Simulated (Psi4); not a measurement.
**UTPSS/def2-SVP (sweep point 3) run of C2H3S (SMILES C=[C]S)**

What is the vertical doublet–quartet gap of C2H3S at UTPSS/def2-SVP (sweep point 3)? 

The calculation is run with Psi4 1.11.

4 further runs of the same task are left out: 4 set aside as unsound or not needed.

## Step 1: Starting point

The species is C2H3S (6 atoms), meant as a doublet with charge 0. As SMILES, `C=[C]S`. The coordinates come from a GFN2-xTB relaxation.

Bond lengths: C1–C2 1.301 Å, C2–S3 1.692 Å, C1–H4 1.080 Å, C1–H5 1.088 Å, S3–H6 1.342 Å. Angles: C1–C2–S3 137.6°, C2–C1–H4 120.5°, C2–C1–H5 124.4°, C2–S3–H6 95.6°, H4–C1–H5 115.0°.

## Step 2: A single-point energy at UTPSS/def2-SVP (sweep point 3)

calc.in reads:

```
memory 1.6 GB

molecule geom {
  0 2
  C     -0.67648416     0.26240737    -1.84452388
  C     -0.50106088    -0.30760962     0.54097190
  S      1.76938837    -1.25695133     2.58225406
  H     -2.50122260     0.54945677    -2.71018852
  H      0.93297668     0.57298386    -3.08539364
  H      0.97640259     0.17969406     4.51689897
  units au
  symmetry c1
}

set {
  reference            uks
  puream               true
  scf_type             pk
  dft_radial_points    99
  dft_spherical_points 590
  d_convergence        0.0001
  e_convergence        0.0001
  maxiter              150
}

energy_value, wavefunction = energy("tpss/def2-SVP", return_wfn=True)
```

On the command line:

```bash
psi4 calc.in calc.out -n 1
```

calc.out (excerpt; [...] marks lines left out):

```text
[...]
  Running in c1 symmetry.
[...]
  Nuclear repulsion =   85.843448223699028
[...]
  Multiplicity = 2
[...]
  Nalpha       = 16
  Nbeta        = 15
[...]
    Number of basis functions: 61
[...]
   @UKS iter   1:  -475.54831018516251    1.44986e-01   1.32745e-02 DIIS/ADIIS
[...]
   @UKS iter   8:  -475.96478871370664   -1.59703e-05   2.79196e-05 DIIS
[...]
   @S^2 Observed:                7.560666262E-01
[...]
    Orbital Energies [Eh]
    ---------------------
    Alpha Occupied:
       1A    -88.371282     2A    -10.031991     3A    -10.005616
       4A     -7.770850     5A     -5.757472     6A     -5.754073
       7A     -5.747621     8A     -0.760256     9A     -0.669997
      10A     -0.498941    11A     -0.426722    12A     -0.391170
      13A     -0.368601    14A     -0.294473    15A     -0.236333
      16A     -0.175798
    Alpha Virtual:
      17A     -0.026738    18A      0.011813    19A      0.058040
      20A      0.088605    21A      0.143842    22A      0.297371
      23A      0.325030    24A      0.336441    25A      0.399073
[...]
  @UKS Final Energy:  -475.96478871370664
   => Energetics <=
    Nuclear Repulsion Energy =             85.8434482236990277
    One-Electron Energy =                -823.6824124934247493
    Two-Electron Energy =                 299.5110197293944907
    DFT Exchange-Correlation Energy =     -37.6368441733754509
    Empirical Dispersion Energy =           0.0000000000000000
    VV10 Nonlocal Energy =                  0.0000000000000000
    Total Energy =                       -475.9647887137066391
[...]
 Multipole Moments:
 ------------------------------------------------------------------------------------
     Multipole            Electronic (a.u.)      Nuclear  (a.u.)        Total (a.u.)
 ------------------------------------------------------------------------------------
 L = 1.  Multiply by 2.5417464519 to convert [e a0] to [Debye]
 Dipole X            :          1.4299208           -1.3343878            0.0955331
 Dipole Y            :         -1.4053336            1.6321220            0.2267884
 Dipole Z            :          2.3778458           -2.2694085            0.1084374
 Magnitude           :                                                    0.2689204
[...]
```

Run time: 25 s. Hardware: 1 thread of Intel Xeon Platinum 8488C (Sapphire Rapids), shared host; peak memory 0.88 GiB.

## Step 3: The quartet at the same level

calc.in reads:

```
memory 1600 MB

molecule mol {
  0 4
  C     -0.67648416     0.26240737    -1.84452388
  C     -0.50106088    -0.30760962     0.54097190
  S      1.76938837    -1.25695133     2.58225406
  H     -2.50122260     0.54945677    -2.71018852
  H      0.93297668     0.57298386    -3.08539364
  H      0.97640259     0.17969406     4.51689897
  units au
  symmetry c1
}

set globals {
  reference uks
  puream true
  scf_type pk
  dft_radial_points 99
  dft_spherical_points 590
  d_convergence 0.0001
  e_convergence 0.0001
  maxiter 150
}

energy_value = energy('tpss/def2-SVP')
print_variables()
```

On the command line:

```bash
psi4 calc.in calc.out -n 1
```

calc.out (excerpt; [...] marks lines left out):

```text
[...]
  Running in c1 symmetry.
[...]
  Nuclear repulsion =   85.843448223699028
[...]
  Multiplicity = 4
[...]
  Nalpha       = 17
  Nbeta        = 14
[...]
    Number of basis functions: 61
[...]
   @UKS iter   1:  -475.22069410544219    4.72602e-01   1.50220e-02 ADIIS/DIIS
[...]
   @UKS iter   7:  -475.80850629885333   -6.81967e-05   7.12929e-05 DIIS
[...]
   @S^2 Observed:                3.758730243E+00
[...]
    Orbital Energies [Eh]
    ---------------------
    Alpha Occupied:
       1A    -88.378067     2A    -10.022017     3A    -10.011753
       4A     -7.775902     5A     -5.761827     6A     -5.758741
       7A     -5.754692     8A     -0.772609     9A     -0.688640
      10A     -0.506917    11A     -0.435315    12A     -0.398536
      13A     -0.377510    14A     -0.319090    15A     -0.264978
      16A     -0.185603    17A     -0.069890
    Alpha Virtual:
      18A      0.001986    19A      0.049087    20A      0.082850
      21A      0.138933    22A      0.286783    23A      0.315118
      24A      0.329474    25A      0.391536    26A      0.416047
[...]
  @UKS Final Energy:  -475.80850629885333
   => Energetics <=
    Nuclear Repulsion Energy =             85.8434482236990277
    One-Electron Energy =                -823.4008926140003268
    Two-Electron Energy =                 299.4455247774214968
    DFT Exchange-Correlation Energy =     -37.6965866859735357
    Empirical Dispersion Energy =           0.0000000000000000
    VV10 Nonlocal Energy =                  0.0000000000000000
    Total Energy =                       -475.8085062988533309
[...]
 Multipole Moments:
 ------------------------------------------------------------------------------------
     Multipole            Electronic (a.u.)      Nuclear  (a.u.)        Total (a.u.)
 ------------------------------------------------------------------------------------
 L = 1.  Multiply by 2.5417464519 to convert [e a0] to [Debye]
 Dipole X            :          1.3993774           -1.3343878            0.0649896
 Dipole Y            :         -1.4094561            1.6321220            0.2226659
 Dipole Z            :          2.3935051           -2.2694085            0.1240966
 Magnitude           :                                                    0.2630660
[...]
```

It took 22 s on 1 thread of Intel Xeon Platinum 8488C (Sapphire Rapids), shared host; peak memory 0.88 GiB.

## Step 4: Outcome

Level: UTPSS/def2-SVP (sweep point 3).

| quantity | value |
| --- | --- |
| doublet: total energy | -475.96479 Eh |
| doublet: dipole moment | 0.68 D |
| doublet: HOMO energy (highest over α and β) | -4.78 eV |
| doublet: LUMO energy (lowest over α and β) | -2.76 eV |
| doublet: ⟨S²⟩ | 0.756 |
| quartet: total energy | -475.80851 Eh |
| quartet: dipole moment | 0.67 D |
| quartet: HOMO energy (highest over α and β) | -1.90 eV |
| quartet: ⟨S²⟩ | 3.759 |
| vertical energy of the quartet above the doublet | 4.253 eV |

In words: At this shape the quartet lies 4.25 eV (410 kJ/mol) above the doublet.
